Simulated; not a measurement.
Program: an electronic-structure code.

The input (input.yaml):

```yaml
crystal:
  periodic: [false, false, false]
  atoms:
    - { symbol: C, position_ang: [-0.699353, -0.207405, -0.190343] }
    - { symbol: C, position_ang: [0.558641, -0.216727, -0.48206] }
    - { symbol: "N", position_ang: [0.135506, 0.84884, 0.518157] }
    - { symbol: H, position_ang: [-1.755177, -0.464685, -0.305758] }
    - { symbol: H, position_ang: [1.451746, -0.488018, -1.050459] }
    - { symbol: H, position_ang: [0.350638, 0.463994, 1.464163] }
magnetization:
  spin_polarized: true
basis:
  gaussian: { orbitals: def2-SVP }
hamiltonian:
  xc: pbe
  dispersion: d4
neb:
  order_check: false
  images: 2
  f_tol: 0.05
  max_iterations: 8
  climbing: false
  final_atoms:
    - { symbol: C, position_ang: [-0.21250887, -0.98228817, 0.78084844] }
    - { symbol: C, position_ang: [-0.05311865, -0.18902943, -0.58793366] }
    - { symbol: "N", position_ang: [0.09924045, 0.27493203, 0.75214198] }
    - { symbol: H, position_ang: [-0.9630418, 0.09919889, -1.14464949] }
    - { symbol: H, position_ang: [0.85604369, -0.35026728, -1.19491104] }
    - { symbol: H, position_ang: [0.31538619, 1.08345295, 1.34820377] }
  initial_path: idpp
  optimiser: cg
```

Command:

```bash
$ dft run input.yaml --threads 1 --pin off --max-ram 2048MiB --backend cpu --events-out ev --progress --plain --runs-dir out
```

Question: What does the program answer?

Answer: The input was rejected before any iteration.

```
Error: YAML parse error: error: line 31 column 14: unknown variant `cg`, expected one of quadratic_models, fire, lbfgs
  --> <input>:31:14
   |
29 |     - { symbol: H, position_ang: [0.31538619, 1.08345295, 1.34820377] }
30 |   initial_path: idpp
31 |   optimiser: cg
   |              ^ unknown variant `cg`, expected one of quadratic_models, fire, lbfgs
```

Run time: the PBE-D4/def2-SVP path search behind this (6 atoms in its input) lasted 0.07 s of wall time on one thread of Intel Xeon at 2.5 GHz (Skylake/Cascade Lake). The host was shared, and the program was a development build.
